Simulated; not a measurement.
Atom: I (charge 0, doublet).

Quantity: electron affinity (to the singlet state of charge -1; a negative value means that the extra electron is unbound and the number depends on the basis; each state is the SCF solution reached for its spin), in eV. Cores are frozen in the correlated levels unless marked. UHF or UKS for open shells. No spin-orbit coupling. The frozen core is the preceding noble-gas configuration, with the filled d and f shells of earlier blocks. In def2 rows, elements after Kr have scalar-relativistic effective core potentials. Anions need diffuse functions: def2-D sets add few. CBS marks a two-point X^-3 extrapolation of the correlation energy; Hartree-Fock from the larger set.

```
level              program  electron affinity (eV)
-----------------  -------  ----------------------
r2SCAN/def2-TZVPD  unnamed                    3.27
B3LYP/def2-TZVPD   unnamed                    3.31
PBE0/def2-TZVPD    unnamed                    3.24
MP2/def2-SVPD      unnamed                    3.13
```

Q: Predict the CCSD(T)/CBS(def2-TZVPPD,def2-QZVPPD) result.

A: 3.33 eV
